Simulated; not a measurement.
Reaction: CH3O (SMILES [CH2]O, doublet) → CH3O- (SMILES [CH2-]O) (an electron is taken up)
Each species at its own B3LYP-D3(BJ)/def2-TZVP minimum.

Total energies in hartree. UHF or UKS for unpaired electrons; spin-orbit terms are left out. Correlated methods leave the cores frozen. No relativity.

```tsv
species	HF/aug-cc-pVTZ	CCSD(T)/aug-cc-pVTZ	HF/aug-cc-pVQZ	CCSD(T)/aug-cc-pVQZ	CCSD(T)/aug-cc-pVDZ	CCSDT(Q)/aug-cc-pVDZ
1: CH3O (SMILES [CH2]O, doublet)	-114.46541	-114.89884	-114.47287	-114.92881	-114.79658	-114.79793
2: CH3O- (SMILES [CH2-]O)	-114.39802	-114.88451	-114.40514	-114.91473	-114.78132	-114.78301
```

Task: Work out the adiabatic electron affinity (0 K, harmonic B3LYP-D3(BJ) zero-point energies), positive where energy is released in eV: take Hartree-Fock from aug-cc-pVQZ, extrapolate the CCSD(T) correlation energy as X^-3 (X = 3, 4), and add CCSDT(Q) - CCSD(T) in aug-cc-pVDZ. The further terms named in the bracket sum to +0.00286 hartree. 1 hartree = 27.211 eV.

Result: 
Species 1: correlation (64·(-0.45594) - 27·(-0.43343))/37 = -0.47237; step -0.00135; E1 = -114.47287 + (-0.47237) + (-0.00135) = -114.94659
Species 2: correlation (64·(-0.50959) - 27·(-0.48649))/37 = -0.52645; step -0.00169; E2 = -114.40514 + (-0.52645) + (-0.00169) = -114.93328
+1·E1 -1·E2 +0.00286 = -0.01045 hartree = -0.28 eV.
The value is negative: the anion CH2OH- lies above the hydroxymethyl radical plus a free electron, so it is not stable against losing the electron. The finite basis keeps the extra electron on the molecule, so the figure is an estimate for an unbound anion.
